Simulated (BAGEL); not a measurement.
**HF/STO-3G (density fitting with qzvpp-jkfit) run of PHF4 (SMILES F[PH](F)(F)F)**

Aim: the energy change on altering one bond length of PHF4 at HF/STO-3G (density fitting with qzvpp-jkfit), from 2 runs. 

The results are computed with BAGEL 1.2.2.

4 further runs of the same task are left out: 1 that didn't finish, 3 set aside as unsound or not needed.

## Step 1: Starting point

PHF4 has 6 atoms, charge 0, and is taken as a singlet. SMILES: `F[PH](F)(F)F`. Geometry: relaxed at GFN2-xTB.

Bond lengths: F1–P2 1.601 Å, P2–F3 1.600 Å, P2–F4 1.600 Å, P2–F5 1.597 Å, P2–H6 1.377 Å. Angles: F1–P2–F3 120.9°, F1–P2–F4 87.4°, F1–P2–F5 119.5°, F3–P2–F4 87.4°, F3–P2–F5 119.1°, F4–P2–F5 87.7°, F1–P2–H6 92.3°, F3–P2–H6 92.4°, F4–P2–H6 179.5°, F5–P2–H6 92.7°.

## Step 2: A single-point energy at HF/STO-3G (density fitting with qzvpp-jkfit)

The input, calc.json:

```json
{ "bagel": [

{
  "title": "molecule",
  "basis": "sto-3g",
  "df_basis": "qzvpp-jkfit",
  "angstrom": true,
  "geometry": [
    { "atom": "F", "xyz": [   -1.204360,   -0.809000,    0.676720 ] },
    { "atom": "P", "xyz": [    0.020810,    0.021280,    0.065360 ] },
    { "atom": "F", "xyz": [    1.429870,   -0.682640,   -0.217420 ] },
    { "atom": "F", "xyz": [   -0.444930,   -0.494460,   -1.375400 ] },
    { "atom": "F", "xyz": [   -0.222440,    1.510330,   -0.459430 ] },
    { "atom": "H", "xyz": [    0.421050,    0.454480,    1.310160 ] }
  ]
},
{
  "title": "hf"
},
{
  "title": "print",
  "file": "orbitals.molden",
  "orbitals": true
}

]}
```

Launch:

```
$ BAGEL_NUM_THREADS=1 BAGEL calc.json > calc.out
```

Log:

```text
* using 1 threads per process

  ===============================================================
  ===============================================================

  *** Geometry ***

  { "atom" : "F", "xyz" : [     -2.275911,     -1.528788,      1.278815 ] },
  { "atom" : "P", "xyz" : [      0.039325,      0.040213,      0.123512 ] },
  { "atom" : "F", "xyz" : [      2.702063,     -1.290003,     -0.410864 ] },
  { "atom" : "F", "xyz" : [     -0.840796,     -0.934394,     -2.599129 ] },
  { "atom" : "F", "xyz" : [     -0.420351,      2.854110,     -0.868197 ] },
  { "atom" : "H", "xyz" : [      0.795669,      0.858843,      2.475844 ] },

  Number of auxiliary basis functions:      454

  Since a DF basis is specified, we compute 2- and 3-index integrals:
    o Being stored without compression. Storage requirement is 0.003 GB

  Number of basis functions:       30
  Number of electrons      :       52

    * METHOD: MOLECULE                             0.12

  *** RHF ***

  === Nuclear Repulsion ===
   297.2005545762

      * DIIS with orbital gradients will be used.

  === RHF iteration (sto-3g) ===
      0       -729.31121478          0.02325426           0.02
      1       -729.50102961          0.00388791           0.02
      2       -729.50625990          0.00097920           0.02
      3       -729.50697592          0.00012998           0.02
      4       -729.50698785          0.00002223           0.02
      5       -729.50698817          0.00000653           0.02
      6       -729.50698820          0.00000205           0.02
      7       -729.50698821          0.00000021           0.02
      8       -729.50698821          0.00000004           0.02
      9       -729.50698821          0.00000001           0.02
    * SCF iteration converged.

    * Permanent dipole moment:
           (   -0.182316,    -0.197950,    -0.565953) a.u.

    * METHOD: HF                                   0.27

    * METHOD: PRINT                                0.00

  ===============================================================
```

Wall time 0.56 s (1 thread of Arm Neoverse V2, shared host).

## Step 3: The distorted shape

The input, hf.json:

```json
{ "bagel": [

{
  "title": "molecule",
  "basis": "sto-3g",
  "df_basis": "qzvpp-jkfit",
  "angstrom": true,
  "geometry": [
    { "atom": "F", "xyz": [   -1.131383,   -1.255730,    0.834162 ] },
    { "atom": "P", "xyz": [    0.093787,   -0.425450,    0.222802 ] },
    { "atom": "F", "xyz": [    1.502847,   -1.129370,   -0.059978 ] },
    { "atom": "F", "xyz": [   -0.371953,   -0.941190,   -1.217958 ] },
    { "atom": "F", "xyz": [   -0.222440,    1.510330,   -0.459430 ] },
    { "atom": "H", "xyz": [    0.494027,    0.007750,    1.467602 ] }
  ]
},
{
  "title": "hf"
},
{
  "title": "print",
  "file": "orbitals.molden",
  "orbitals": true
}

]}
```

Launch:

```
$ BAGEL_NUM_THREADS=1 BAGEL hf.json > hf.out
```

Log:

```text
* using 1 threads per process

  ===============================================================
  ===============================================================

  *** Geometry ***

  { "atom" : "F", "xyz" : [     -2.138004,     -2.372986,      1.576338 ] },
  { "atom" : "P", "xyz" : [      0.177232,     -0.803984,      0.421035 ] },
  { "atom" : "F", "xyz" : [      2.839969,     -2.134200,     -0.113342 ] },
  { "atom" : "F", "xyz" : [     -0.702889,     -1.778591,     -2.301607 ] },
  { "atom" : "F", "xyz" : [     -0.420351,      2.854110,     -0.868197 ] },
  { "atom" : "H", "xyz" : [      0.933576,      0.014645,      2.773366 ] },

  Number of auxiliary basis functions:      454

  Since a DF basis is specified, we compute 2- and 3-index integrals:
    o Being stored without compression. Storage requirement is 0.003 GB

  Number of basis functions:       30
  Number of electrons      :       52

    * METHOD: MOLECULE                             0.12

  *** RHF ***

  === Nuclear Repulsion ===
   279.7451259526

      * DIIS with orbital gradients will be used.

  === RHF iteration (sto-3g) ===
      0       -729.11224248          0.02654010           0.02
      1       -729.39247071          0.00880787           0.02
      2       -729.41927397          0.00140808           0.02
      3       -729.42044242          0.00043977           0.02
      4       -729.42057248          0.00008411           0.02
      5       -729.42057785          0.00002176           0.02
      6       -729.42057828          0.00001017           0.02
      7       -729.42057841          0.00000491           0.02
      8       -729.42057844          0.00000150           0.02
      9       -729.42057845          0.00000046           0.02
     10       -729.42057845          0.00000012           0.02
     11       -729.42057845          0.00000003           0.02
     12       -729.42057845          0.00000001           0.02
    * SCF iteration converged.

    * Permanent dipole moment:
           (   -0.213852,     0.068834,    -0.622971) a.u.

    * METHOD: HF                                   0.34

    * METHOD: PRINT                                0.00

  ===============================================================
```

It took 0.62 s on 1 thread of Arm Neoverse V2, shared host.

## Step 4: What came out

At HF/STO-3G (density fitting with qzvpp-jkfit):

| quantity | value |
| --- | --- |
| first shape: total energy | -729.50699 Eh |
| first shape: dipole moment | 1.59 D |
| first shape: HOMO energy | -9.81 eV |
| first shape: LUMO energy | 11.23 eV |
| first shape: HOMO–LUMO gap | 21.04 eV |
| distorted shape: total energy | -729.42058 Eh |
| distorted shape: dipole moment | 1.68 D |
| distorted shape: HOMO energy | -8.29 eV |
| distorted shape: LUMO energy | 5.93 eV |
| distorted shape: HOMO–LUMO gap | 14.22 eV |
| energy change with the P2–F5 bond stretched from 1.597 to 2.077 Å | 2.351 eV |

With the P2–F5 bond stretched from 1.597 to 2.077 Å the energy rises by 2.35 eV (227 kJ/mol). The first shape isn't relaxed at this level, so the change isn't measured from a minimum. The minimal basis adds a large error of its own.
